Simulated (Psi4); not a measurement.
# CHNS (isothiocyanic acid) at PBE/6-311+G(d,p) (sweep point 5)

What is the vertical singlet–triplet gap of CHNS (isothiocyanic acid) at PBE/6-311+G** (sweep point 5)? 

The calculation is run with Psi4 1.11.

4 further runs of the same task are left out: 4 set aside as unsound or not needed.

### 1 The system as given

CHNS: 4 atoms, total charge 0, spin state singlet. SMILES: `N=C=S`. The shape is that of a PBE0-D4/def2-TZVP optimisation.

Bond lengths: N1–C2 1.197 Å, C2–S3 1.563 Å, N1–H4 1.004 Å. Angles: N1–C2–S3 174.4°, C2–N1–H4 132.5°.

### 2 A single-point energy at PBE/6-311+G(d,p) (sweep point 5)

job.dat

```
memory 1600 mb

molecule {
  N     -0.250070     0.634650    -0.475270
  C      0.306250    -0.206190     0.170680
  S      1.162880    -1.237190     0.975330
  H     -1.219070     0.808720    -0.670740
  symmetry c1
}

set basis 6-311+G**
set puream true
set scf_type pk
set dft_radial_points 75
set dft_spherical_points 302

e, wfn = energy('pbe', return_wfn=True)
```

The run is started by

```bash
$ psi4 job.dat job.out -n 1
```

job.out:

```text
[...]
  Running in c1 symmetry.
[...]
  Nuclear repulsion =   80.201261281549932
[...]
  Multiplicity = 1
[...]
  Nalpha       = 15
  Nbeta        = 15
[...]
    Number of basis functions: 80
[...]
   @RKS iter   1:  -490.85201589462105    2.39747e-01   1.39512e-02 DIIS/ADIIS
[...]
   @RKS iter  10:  -491.39982423937090   -2.33558e-08   5.83901e-07 DIIS
[...]
    Orbital Energies [Eh]
    ---------------------
    Doubly Occupied:
       1A    -88.048644     2A    -14.016666     3A     -9.990303
       4A     -7.685408     5A     -5.707501     6A     -5.701211
       7A     -5.699424     8A     -0.884522     9A     -0.728377
      10A     -0.566352    11A     -0.411743    12A     -0.371757
      13A     -0.371517    14A     -0.252546    15A     -0.238596
[...]
  @RKS Final Energy:  -491.39982423937090
   => Energetics <=
    Nuclear Repulsion Energy =             80.2012612815499324
    One-Electron Energy =                -834.8074802998892210
    Two-Electron Energy =                 301.2928880819783330
    DFT Exchange-Correlation Energy =     -38.0864933030099593
    Empirical Dispersion Energy =           0.0000000000000000
    VV10 Nonlocal Energy =                  0.0000000000000000
    Total Energy =                       -491.3998242393709006
[...]
 Multipole Moments:
 ------------------------------------------------------------------------------------
     Multipole            Electronic (a.u.)      Nuclear  (a.u.)        Total (a.u.)
 ------------------------------------------------------------------------------------
 L = 1.  Multiply by 2.5417464519 to convert [e a0] to [Debye]
 Dipole X            :          0.9636471           -1.6999670           -0.7363199
 Dipole Y            :         -1.0692776            1.2503437            0.1810661
 Dipole Z            :          0.8399652           -1.0236483           -0.1836831
 Magnitude           :                                                    0.7801868
[...]
```

It took 6.9 s on 1 thread of Intel Xeon at 2.70GHz, shared host; peak memory 0.45 GiB.

### 3 The triplet, same level

calc.dat

```
memory 1600 mb

molecule m {
  0 3
  N     -0.250070     0.634650    -0.475270
  C      0.306250    -0.206190     0.170680
  S      1.162880    -1.237190     0.975330
  H     -1.219070     0.808720    -0.670740
  symmetry c1
}

set {
  basis 6-311+G**
  reference uks
  puream true
  scf_type pk
  dft_radial_points 75
  dft_spherical_points 302
  maxiter 100
}

energy("pbe")
```

The run is started by

```bash
$ psi4 -i calc.dat -o calc.out -n 1
```

calc.out:

```text
[...]
  Running in c1 symmetry.
[...]
  Nuclear repulsion =   80.201261281549932
[...]
  Multiplicity = 3
[...]
  Nalpha       = 16
  Nbeta        = 14
[...]
    Number of basis functions: 80
[...]
   @UKS iter   1:  -490.67693111543679    4.14832e-01   1.36046e-02 ADIIS/DIIS
[...]
   @UKS iter  14:  -491.23815016814336    4.41003e-08   3.23315e-07 DIIS
[...]
   @S^2 Observed:                2.006093283E+00
[...]
    Orbital Energies [Eh]
    ---------------------
    Alpha Occupied:
       1A    -88.093354     2A    -14.031305     3A     -9.935584
       4A     -7.727095     5A     -5.752656     6A     -5.746532
       7A     -5.737102     8A     -0.887862     9A     -0.754394
      10A     -0.564259    11A     -0.434717    12A     -0.391536
      13A     -0.373654    14A     -0.290594    15A     -0.268600
      16A     -0.081148
    Alpha Virtual:
      17A     -0.054100    18A     -0.026893    19A      0.015057
      20A      0.024259    21A      0.037678    22A      0.041637
      23A      0.071202    24A      0.076465    25A      0.078149
[...]
  @UKS Final Energy:  -491.23815016814336
   => Energetics <=
    Nuclear Repulsion Energy =             80.2012612815499324
    One-Electron Energy =                -834.2628647403469131
    Two-Electron Energy =                 300.9357856457958746
    DFT Exchange-Correlation Energy =     -38.1123323551422573
    Empirical Dispersion Energy =           0.0000000000000000
    VV10 Nonlocal Energy =                  0.0000000000000000
    Total Energy =                       -491.2381501681433633
[...]
 Multipole Moments:
 ------------------------------------------------------------------------------------
     Multipole            Electronic (a.u.)      Nuclear  (a.u.)        Total (a.u.)
 ------------------------------------------------------------------------------------
 L = 1.  Multiply by 2.5417464519 to convert [e a0] to [Debye]
 Dipole X            :          1.2722663           -1.6999670           -0.4277006
 Dipole Y            :         -1.3603601            1.2503437           -0.1100164
 Dipole Z            :          1.0720193           -1.0236483            0.0483711
 Magnitude           :                                                    0.4442648
[...]
```

It took 10 s on 1 thread of Intel Xeon at 2.70GHz, shared host; peak memory 0.45 GiB.

### 4 Outcome

Level: PBE/6-311+G** (sweep point 5).

| quantity | value |
| --- | --- |
| singlet: total energy | -491.39982 Eh |
| singlet: dipole moment | 1.98 D |
| singlet: HOMO energy | -6.49 eV |
| singlet: LUMO energy | -2.03 eV |
| singlet: HOMO–LUMO gap | 4.46 eV |
| triplet: total energy | -491.23815 Eh |
| triplet: dipole moment | 1.13 D |
| triplet: HOMO energy (highest over α and β) | -2.21 eV |
| triplet: ⟨S²⟩ | 2.006 |
| vertical energy of the triplet above the singlet | 4.399 eV |

What this shows: At this shape the triplet lies 4.40 eV (101 kcal/mol) above the singlet.
